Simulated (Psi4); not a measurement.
**HNO3 (SMILES O=NOO): HF/3-21G**

What is the vertical ionisation energy of HNO3 at HF/3-21G? 

Program for the calculation: Psi4 1.11.

2 further runs of the same task are left out: 2 set aside as unsound or not needed.

### 1 Starting point

HNO3: 5 atoms, total charge 0, spin state singlet. As SMILES, `O=NOO`. The shape is that of a PBE0-D4/def2-TZVP optimisation. This is one conformer, not always the lowest.

Bond lengths: O1–N2 1.180 Å, N2–O3 1.353 Å, O3–O4 1.401 Å, O4–H5 0.984 Å. Angles: O1–N2–O3 114.6°, N2–O3–O4 114.1°, O3–O4–H5 101.0°.

### 2 Energy and forces at HF/3-21G

input.json

```json
{
  "schema_name": "qcschema_input",
  "schema_version": 1,
  "molecule": {
    "schema_name": "qcschema_molecule",
    "schema_version": 2,
    "symbols": ["O", "N", "O", "O", "H"],
    "geometry": [0.25766416, -1.57850713, 1.85015526, -1.64740654, -1.18731492, 0.75738333, -1.46470782, 0.54524268, -1.11304869, 0.96111471, 1.56257674, -1.41266476, 1.8933544, 0.65800264, -0.08178735],
    "molecular_charge": 0,
    "molecular_multiplicity": 1,
    "fix_symmetry": "c1",
    "fix_com": true,
    "fix_orientation": true
  },
  "driver": "gradient",
  "model": {
    "method": "scf",
    "basis": "3-21G"
  },
  "keywords": {
    "reference": "rhf",
    "puream": true,
    "e_convergence": 1e-09,
    "d_convergence": 1e-08,
    "scf_type": "pk",
    "scf_properties": ["MAYER_INDICES", "WIBERG_LOWDIN_INDICES", "DIPOLE"]
  }
}
```

Launch:

```console
$ psi4 --qcschema input.json -n 1 --memory 1600MB
```

stdout (excerpt; [...] marks lines left out):

```text
[...]
  Running in c1 symmetry.
[...]
  Nuclear repulsion =  124.505206427260205
[...]
  Multiplicity = 1
[...]
  Nalpha       = 16
  Nbeta        = 16
[...]
    Number of basis functions: 38
[...]
   @RHF iter   1:  -277.69456140364554   -6.92821e-01   1.25814e-02 DIIS/ADIIS
[...]
   @RHF iter  14:  -277.81299723932227   -2.84217e-13   4.19658e-09 DIIS
[...]
    Orbital Energies [Eh]
    ---------------------
    Doubly Occupied:
       1A    -20.627100     2A    -20.600218     3A    -20.569954
       4A    -15.756819     5A     -1.697160     6A     -1.536925
       7A     -1.307795     8A     -0.949380     9A     -0.837678
      10A     -0.759796    11A     -0.757517    12A     -0.626297
      13A     -0.623982    14A     -0.607779    15A     -0.498195
      16A     -0.491139
[...]
  @RHF Final Energy:  -277.81299723932227
   => Energetics <=
    Nuclear Repulsion Energy =            124.5052064272602053
    One-Electron Energy =                -628.1409396459539494
    Two-Electron Energy =                 225.8227359793715152
    Total Energy =                       -277.8129972393222715
[...]
 Multipole Moments:
 ------------------------------------------------------------------------------------
     Multipole            Electronic (a.u.)      Nuclear  (a.u.)        Total (a.u.)
 ------------------------------------------------------------------------------------
 L = 1.  Multiply by 2.5417464519 to convert [e a0] to [Debye]
 Dipole X            :         11.9899673          -11.6059230            0.3840444
 Dipole Y            :          3.2031014           -3.4187035           -0.2156021
 Dipole Z            :          0.5576024           -0.1845696            0.3730328
 Magnitude           :                                                    0.5771723
[...]
  -Total Gradient:
     Atom            X                  Y                   Z
    ------   -----------------  -----------------  -----------------
       1       -0.025885626930     0.005760558255    -0.015347461627
       2        0.032169835196     0.029023514729    -0.021302552607
       3        0.050329694536    -0.013672308772     0.032592957719
       4       -0.048569188391    -0.016300129999     0.001457496455
       5       -0.008044714411    -0.004811634213     0.002599560059
[...]
```

The result, in JSON:

```text
{
 "driver": "gradient",
 "model": {
  "method": "scf",
  "basis": "3-21G"
 },
 "success": true,
 "return_result": [-0.025885626930290617, 0.0057605582553549445, -0.015347461626532222, 0.03216983519551714, 0.02902351472945664, -0.021302552606546538, 0.0503296945360861, -0.013672308771650286, 0.032592957718983795, -0.04856918839077641, -0.01630012999924957, 0.0014574964548878522, -0.008044714410615245, -0.004811634212826543, 0.0025995600594420076],
 "properties": {
  "calcinfo_nbasis": 38,
  "calcinfo_nmo": 38,
  "calcinfo_nalpha": 16,
  "calcinfo_nbeta": 16,
  "calcinfo_natom": 5,
  "nuclear_repulsion_energy": 124.5052064272602,
  "return_energy": -277.81299723932227,
  "return_gradient": [-0.025885626930290617, 0.0057605582553549445, -0.015347461626532222, 0.03216983519551714, 0.02902351472945664, -0.021302552606546538, 0.0503296945360861, -0.013672308771650286, 0.032592957718983795, -0.04856918839077641, -0.01630012999924957, 0.0014574964548878522, -0.008044714410615245, -0.004811634212826543, 0.0025995600594420076],
  "scf_one_electron_energy": -628.140939645954,
  "scf_two_electron_energy": 225.82273597937152,
  "scf_dipole_moment": [0.38404435057448794, -0.21560206512044777, 0.3730328437022194],
  "scf_total_energy": -277.81299723932227,
  "scf_total_gradient": [-0.025885626930290617, 0.0057605582553549445, -0.015347461626532222, 0.03216983519551714, 0.02902351472945664, -0.021302552606546538, 0.0503296945360861, -0.013672308771650286, 0.032592957718983795, -0.04856918839077641, -0.01630012999924957, 0.0014574964548878522, -0.008044714410615245, -0.004811634212826543, 0.0025995600594420076],
  "scf_iterations": 14
 }
}
```

It took 1.6 s on 1 thread of Intel Xeon Platinum 8488C (Sapphire Rapids), shared host; peak memory 0.18 GiB.

### 3 The doublet cation: the energy at UHF/3-21G

hno3.dat

```
memory 1600 mb

molecule {
  1 2
  O      0.136350    -0.835310     0.979060
  N     -0.871770    -0.628300     0.400790
  O     -0.775090     0.288530    -0.589000
  O      0.508600     0.826880    -0.747550
  H      1.001920     0.348200    -0.043280
  symmetry c1
  no_reorient
  no_com
}

set globals {
  reference uhf
  puream true
  e_convergence 1e-09
  d_convergence 1e-08
  scf_type pk
  maxiter 100
}

e_tot, wfn = energy("hf/3-21G", return_wfn=True)
oeprop(wfn, "MULLIKEN_CHARGES", "MAYER_INDICES", "DIPOLE")
```

Launch:

```console
$ psi4 hno3.dat hno3.out -n 1
```

hno3.out (excerpt; [...] marks lines left out):

```text
[...]
  Running in c1 symmetry.
[...]
  Nuclear repulsion =  124.505206358298807
[...]
  Multiplicity = 2
[...]
  Nalpha       = 16
  Nbeta        = 15
[...]
    Number of basis functions: 38
[...]
   @UHF iter   1:  -277.14026494487399   -1.38525e-01   1.69535e-02 ADIIS/DIIS
[...]
   @UHF iter  27:  -277.37804055460634   -2.10321e-12   8.57795e-09 DIIS
[...]
   @S^2 Observed:                8.080542569E-01
[...]
  @UHF Final Energy:  -277.37804055460634
   => Energetics <=
    Nuclear Repulsion Energy =            124.5052063582988069
    One-Electron Energy =                -616.6365887888707675
    Two-Electron Energy =                 214.7533418759656740
    Total Energy =                       -277.3780405546062866
  UHF NO Occupations:
  HONO-2 :   14  A 1.9913910
  HONO-1 :   15  A 1.9813815
[...]
 Multipole Moments:
 ------------------------------------------------------------------------------------
     Multipole            Electronic (a.u.)      Nuclear  (a.u.)        Total (a.u.)
 ------------------------------------------------------------------------------------
 L = 1.  Multiply by 2.5417464519 to convert [e a0] to [Debye]
 Dipole X            :         11.6629895          -11.6059231            0.0570665
 Dipole Y            :          2.6573399           -3.4187035           -0.7613636
 Dipole Z            :          1.0539278           -0.1845696            0.8693582
 Magnitude           :                                                    1.1570285
[...]
  Mulliken Charges: (a.u.)
   Center  Symbol    Alpha    Beta     Spin     Total
       1     O     4.47839  3.50011  0.97828  0.02150
       2     N     3.09401  3.19754 -0.10352  0.70845
       3     O     4.06280  3.98588  0.07691 -0.04868
       4     O     4.10765  4.05678  0.05087 -0.16443
       5     H     0.25715  0.25969 -0.00254  0.48316
   Total alpha = 16.00000, Total beta = 15.00000, Total charge =  1.00000
  Mayer Bond Indices:
  Total Bond Index:
[...]
```

Run time: 1.5 s. Hardware: 1 thread of Intel Xeon Platinum 8488C (Sapphire Rapids), shared host; peak memory 0.18 GiB.

### 4 What came out

Level: HF/3-21G.

| quantity | value |
| --- | --- |
| singlet HNO3: total energy | -277.81300 Eh |
| singlet HNO3: dipole moment | 1.47 D |
| singlet HNO3: HOMO energy | -13.36 eV |
| singlet HNO3: LUMO energy | 1.88 eV |
| singlet HNO3: HOMO–LUMO gap | 15.25 eV |
| singlet HNO3: largest force on an atom | 3.162 eV/Å |
| doublet cation: total energy | -277.37804 Eh |
| doublet cation: HOMO energy (highest over α and β) | -22.12 eV |
| doublet cation: LUMO energy (lowest over α and β) | -9.92 eV |
| doublet cation: ⟨S²⟩ | 0.808 |
| vertical ionisation energy (to the doublet cation) | 11.836 eV |

What this shows: The vertical ionisation energy comes to 11.84 eV (273 kcal/mol). The largest force (singlet HNO3) is 3.16 eV/Å: the shape isn't a stationary point for this species at this level. The negative HOMO energy of the first species, 13.36 eV, lies 1.53 eV above that difference.
